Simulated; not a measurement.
The gradient vanishes at this geometry of [ethylene]+.

```xyz
6

C     -0.7104    -0.0422    -0.0050
C      0.7104     0.0422     0.0050
H     -1.3247     0.8531     0.1382
H     -1.2123    -1.0037    -0.1562
H      1.3247    -0.8531    -0.1382
H      1.2123     1.0037     0.1562
```
Charge +1, spin multiplicity 2.

Question: A frequency calculation with PBE/def2-TZVP, unrestricted follows. What does it show?

Answer: First-order saddle, 646i cm⁻¹. Harmonic wavenumbers (cm⁻¹): 646i, 815, 938, 1084, 1195, 1240, 1422, 1500, 3057, 3059, 3162, 3180. The lowest imaginary mode moves mainly H4, H3, H6, H5. Stepping along it and relaxing lowers the energy by 10.27 kJ/mol: the bonds are kept (that point against this one: C–C 1.38 against 1.42 Å; H–C–C–H torsions 34/146° against 0/180°), and the point group is then D2 (minimum). At the final point <S²> = 0.75.
